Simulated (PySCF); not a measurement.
A species of formula C3H5F has this rotational fingerprint, computed with PBE0-D3(BJ)/def2-SVP geometry optimisation, gas phase (PySCF):

* Rotational constants: A = 10204, B = 9108, C = 4962 MHz
* Dipole components: |μa| = 1.00 D, |μb| = 1.10 D, |μc| = 0.00 D
* Inertial defect: -3.17 u·Å²
* κ: 0.58

Task: Which candidate fits, each taken in the one conformer that was computed?
A. `FC1CC1`
B. 2-fluoropropene (`C=C(C)F`)
C. `[CH2:1]=[CH:2][CH2:3][F:4]` with C1–C2–C3–F4 0° (allyl fluoride)
D. `C/C=C/F`

Result: B. It is C=C(C)F, an asymmetric top, point group Cs. The candidates at the same level (rigid rotor, commonest isotopes):

| SMILES | A (MHz) | B (MHz) | C (MHz) | μa (D) | μb (D) | μc (D) | Δ (u·Å²) | point group | rotor |
| --- | --- | --- | --- | --- | --- | --- | --- | --- | --- |
| C/C=C/F | 43544 | 3878 | 3642 | 1.51 | 0.49 | 0.00 | -3.15 | Cs | near-prolate asymmetric top |
| FC1CC1 | 17222 | 6902 | 5992 | 1.45 | 0.00 | 0.64 | -18.23 | Cs | asymmetric top |
| C=CCF | 17446 | 6031 | 4612 | 0.60 | 1.52 | 0.00 | -3.19 | Cs | asymmetric top |
| C=C(C)F | 10204 | 9108 | 4962 | 1.00 | 1.10 | 0.00 | -3.17 | Cs | asymmetric top |

`FC1CC1` has A 69 % too high; `C/C=C/F` has A 327 % too high; `C=CCF` has A 71 % too high. In the right answer the mirror of this Cs structure is the ab plane, so μc vanishes by symmetry. No structure here is proved a minimum.

Timing: 4 timed runs behind this (PBE0-D3(BJ)/def2-SVP geometry optimisation; inputs of 9 atoms) took 12 to 15 s of wall time each, on one thread of Arm Neoverse V1 (where recorded). Some hosts were shared with other jobs, which can slow a run.
